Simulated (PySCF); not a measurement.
The scaffold NC-X carries different groups X. All species are isolated molecules in the gas phase. One relaxed conformer stands for each flexible species; it need not be the lowest. Strings in code marks are SMILES. All members: neutral, multiplicity 1. Level: B3LYP-D3(BJ)/def2-TZVP (PySCF), beside PBE-D3(BJ)/def2-TZVP // B3LYP-D3(BJ)/def2-TZVP (PySCF) at the same geometries. B3LYP has the VWN-RPA correlation part, as in Gaussian.  Orbital energies are measured against the vacuum level.

| species | HOMO, PBE (eV) | HOMO, B3LYP-D3(BJ) (eV) |
|---|---|---|
| `N#CCC#N` | -8.73 | -9.85 |
| `N#C[SiH3]` | -8.53 | -9.61 |
| `N#[C][GeH3]` | -8.38 | -9.45 |
| `CCC#N` | -7.96 | -9.09 |
| `N#CC=O` | -7.45 | -8.97 |
| `C=CC#N` | -7.34 | -8.23 |
| `COC#N` | -7.10 | -8.30 |
| `CNC#N` | -6.15 | withheld |

### Question
Fit y = a + b·x, y being the HOMO at the first level, to the 7 complete rows by least squares, with x = the PBE value in eV. Give a, b and the rms residual, and predict the withheld value.

### Answer
Means of the 7 rows: x̄ = -7.9271, ȳ = -9.0714 eV. Σ(x − x̄)² = 2.4707 and Σ(x − x̄)(y − ȳ) = 2.3023, so b = 0.932 and a = ȳ − b·x̄ = -1.683 eV. The rms residual is 0.172 eV. At x = -6.15 the line gives -7.41 eV, outside the range of the fitted rows. The run for `CNC#N` gave -7.28 eV, so the line is off by 0.13 eV, within twice the rms residual.

Codes: PySCF.
